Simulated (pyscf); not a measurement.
H₂N–Ga(NH₂)–NH₂ + methyl (CH₃•) → •HN–Ga(NH₂)–NH₂ + methane (CH₄) (hydrogen abstraction; doublet surface; H–N broken, C–H formed). Structures and frequencies: ωB97X-D3(BJ)/def2-SVP in PySCF. Rate constants from transition-state theory, ωB97M-D3(BJ)/def2-TZVP energies (ideal gas, 1 atm, RRHO with modes under 100 cm⁻¹ raised to 100, one conformer, R ln 2 for chiral ones without a mode under 150 cm⁻¹; no tunnelling), k in cm³ molecule⁻¹ s⁻¹.

```json
[
 {"T (K)": "298", "1000/T": "3.354", "log10 k": "-25.46"},
 {"T (K)": "600", "1000/T": "1.667", "log10 k": "?"},
 {"T (K)": "900", "1000/T": "1.111", "log10 k": "-17.27"},
 {"T (K)": "1200", "1000/T": "0.833", "log10 k": "-16.07"}
]
```

Problem. Fit an Arrhenius line to the three values, give the activation energy, and predict k at 600 K.

Solution. Least squares gives log10 k = -13.07 − 3.70 × 1000/T, so Ea = 3.70 × ln 10 × 1.987 = 16.9 kcal/mol, against an electronic barrier of 16.0. At 600 K the line gives -19.24; the computed value is -19.43 (ΔG‡ = 36.9 kcal/mol), a factor 1.6 under the line, since the plot is curved. This is the saddle that the search found; another between the same sides may lie lower. The angle at the transferred H is 165°. Elements up to Kr have no core potential and no relativistic terms here.
